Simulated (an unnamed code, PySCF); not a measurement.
Molecule: C$_{3}$Si (charge 0, singlet). SMILES: [C]1[c+]2[si-2][c+]21
Structure (B3LYP-D3(BJ)/def2-TZVP (unnamed code) minimum search):
```
C
C 1 1.4301
C 2 1.4301 1 61.71
Si 1 1.8380 2 125.63 3 0.00
```
Unstable Hartree-Fock reference: [C]1[c+]2[si-2][c+]21 (C3Si).

Property: enthalpy of formation at 298 K (from the atomisation energy, B3LYP-D3(BJ)/def2-TZVP harmonic zero-point and thermal terms from PySCF, and the atoms' enthalpies of formation in the G2/97 table, which holds older values for B and Si; no spin-orbit terms, and no core term in the frozen-core levels), in kcal/mol. Correlated levels leave the core frozen unless marked. Open shells are spin-unrestricted. No spin-orbit coupling. Non-relativistic. The coupled-cluster limit lacks core correlation, which all-electron functionals hold. CBS marks a two-point X^-3 extrapolation of the correlation energy; Hartree-Fock from the larger set.

```csv
level,program,enthalpy of formation at 298 K (kcal/mol)
LC-wPBE/def2-TZVPD,unnamed code,207.3
RPA@PBE/cc-pV(T+d)Z,unnamed code,253.2
MP2/cc-pwCVTZ,unnamed code,199.2
SCS-MP2/cc-pV(D+d)Z,unnamed code,242.3
```

Problem. Estimate the value at CCSD(T)/CBS(cc-pV(T+d)Z,cc-pV(Q+d)Z) as computed with the unnamed code.

Solution. 207.9 kcal/mol
